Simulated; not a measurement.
**Strength of the C–O bond: C3H7O → C2H4 + CH3O**

Species: C3H7O `[CH2]COC`, doublet; C2H4 `[CH2][CH2]`, triplet; CH3O `C[O]`, doublet. 

Shapes, held fixed at every level: PBE0-D4/def2-TZVP. Flexible molecules stand in one conformer, not always the lowest. Programs: an electronic-structure code. The zero-point and thermal change to 298 K, harmonic and unscaled (PBE0-D4/def2-TZVP), is -23.8 kJ/mol.

| level | kind | ΔH(298 K) (kJ/mol) | less CCSD(T)/CBS estimate | core time (sum over the molecules) |
| --- | --- | --- | --- | --- |
| HF/def2-TZVPP | Hartree–Fock | +199.6 | -159.1 | – |
| r2SCAN-D4/def2-TZVPP | meta-GGA | +313.2 | -45.5 | 45 s |
| B3LYP-D4/def2-TZVPP | global hybrid | +324.0 | -34.7 | 36 s |
| wB97M-V/def2-TZVPP | range-separated hybrid | +347.2 | -11.5 | 87 s |
| B2PLYP/def2-TZVPP | double hybrid | +335.2 | -23.5 | 38 s |
| MP2/def2-TZVPP | perturbation theory | +384.6 | +25.9 | – |
| CCSD(T)/CBS estimate | coupled cluster or CI | +358.7 | 0.0 | 4.4 min |

The highest level, CCSD(T)/CBS estimate, gives ΔH(298 K) = +358.7 kJ/mol; the levels span +199.6 to +384.6. The column of differences is taken from that level and isn't an error. Hartree–Fock misses the correlation of the pair that is broken and comes out low. No measured value is set beside it here. Open shells run unrestricted unless RO is named. The CBS estimate extrapolates MP2 from def2-TZVPP and def2-QZVPP and adds CCSD(T) − MP2 in the triple-zeta set, cores frozen. Core time is wall time times threads, on shared x86 and Arm servers, and rough.

Time and hardware: 18 of the runs behind this (inputs of 5 to 11 atoms) needed 0.8 s to 6.3 min of wall time each (median 8.3 s), on 2 to 4 threads of Arm Neoverse V1 (where recorded), plus one NVIDIA H100 GPU for one of the runs. Some hosts and some GPUs were shared, and the program was a development build.
